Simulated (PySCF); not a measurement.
A mixed set of molecules.

All values: CAM-B3LYP/def2-SVPD (PySCF) at GFN2-xTB geometries, gas phase, one conformer each. Core orbitals are frozen in the response; Δα² is half the sum of the squared differences of the principal polarisabilities.

Question: Rank by mean static polarisability, highest first.
A. `CN[SiH2][SiH2][SiH2]F`
B. `[SiH3]N(C[SiH3])[SiH2]F`
C. `O=[O+][O-]`
D. `c1(Cl)cpc(cp1)C#N`
E. `C[SiH2][SiH2]P`
F. `C=COC(F)F`

Answer: D (19.03 Å³), A (15.50 Å³), E (14.53 Å³), B (14.16 Å³), F (6.47 Å³), C (2.72 Å³).

Question: Rank by dipole moment, lowest first.
A. `N#CC1=CP=C(Cl)C=P1`
B. `[CH2:1]=[CH:2][O:3][CH:4]([F:5])[F:6]` with C1–C2–O3–C4 9°, C2–O3–C4–F5 168°
C. `O=[O+][O-]`
D. `[CH3:1][NH:2][SiH2:3][SiH2:4][SiH2:5][F:6]` with C1–N2–Si3–Si4 54°, N2–Si3–Si4–Si5 -74°, Si3–Si4–Si5–F6 -12°
E. `[CH3:1][Si@H:2]([NH2:3])[SiH2:4][SiH2:5][F:6]` with C1–Si2–N3–H 65° and -73°, C1–Si2–Si4–Si5 91°, Si2–Si4–Si5–F6 -8°

Answer: C (0.66 D), E (0.88 D), D (1.29 D), B (2.63 D), A (3.10 D).

All values together:

| SMILES | formula | μ (D) | HOMO (eV) | LUMO (eV) | α (Å³) | Δα (Å³) | electrons | α per electron (Å³) |
| --- | --- | --- | --- | --- | --- | --- | --- | --- |
| C=COC(F)F | C3H4F2O | 2.63 | -9.20 | 1.09 | 6.47 | 2.38 | 48 | 0.135 |
| N#Cc1cpc(Cl)cp1 | C5H2ClNP2 | 3.10 | -8.74 | -2.36 | 19.03 | 14.52 | 86 | 0.221 |
| F[SiH2]N([SiH3])C[SiH3] | CH10FNSi3 | 1.44 | -8.22 | 0.81 | 14.16 | 2.61 | 74 | 0.191 |
| O=[O+][O-] | O3 | 0.66 | -11.42 | -3.93 | 2.72 | 2.68 | 24 | 0.113 |
| C[SiH2][SiH2]P | CH9PSi2 | 1.28 | -8.59 | 0.60 | 14.53 | 5.63 | 58 | 0.251 |
| C[Si@H](N)[SiH2][SiH2]F | CH10FNSi3 | 0.88 | -8.64 | -0.16 | 15.53 | 4.29 | 74 | 0.210 |
| C[SiH2][Si@H](F)N[SiH3] | CH10FNSi3 | 1.30 | -8.76 | 0.33 | 14.64 | 2.87 | 74 | 0.198 |
| CN[SiH2][SiH2][SiH2]F | CH10FNSi3 | 1.29 | -8.19 | -0.08 | 15.50 | 4.16 | 74 | 0.209 |

Conformers: `[CH2:1]=[CH:2][O:3][CH:4]([F:5])[F:6]` with C1–C2–O3–C4 9°, C2–O3–C4–F5 168°; `[F:1][SiH2:2][N:3]([SiH3:4])[CH2:5][SiH3:6]` with F1–Si2–N3–Si4 160°, Si2–N3–C5–Si6 -84°; `[CH3:1][SiH2:2][SiH2:3][PH2:4]` with C1–Si2–Si3–P4 -172°, Si2–Si3–P4–H -64° and -157°; `[CH3:1][Si@H:2]([NH2:3])[SiH2:4][SiH2:5][F:6]` with C1–Si2–N3–H 65° and -73°, C1–Si2–Si4–Si5 91°, Si2–Si4–Si5–F6 -8°; `[CH3:1][SiH2:2][Si@H:3]([F:4])[NH:5][SiH3:6]` with C1–Si2–Si3–F4 46°, Si2–Si3–N5–Si6 -60°; `[CH3:1][NH:2][SiH2:3][SiH2:4][SiH2:5][F:6]` with C1–N2–Si3–Si4 54°, N2–Si3–Si4–Si5 -74°, Si3–Si4–Si5–F6 -12°.

Q: How closely does the mean polarisability follow the number of electrons in this set?

A: The correlation coefficient is 0.95; α per electron runs from 0.113 to 0.251 Å³.

Run times: 8 timed runs behind this (TDDFT CAM-B3LYP/def2-SVPD; inputs of 3 to 16 atoms) took 1.9 to 95 s of wall time each (median 63 s), on one thread of Arm Neoverse N1 or Arm Neoverse V1 (where recorded). Some hosts were shared, so the times are rough.
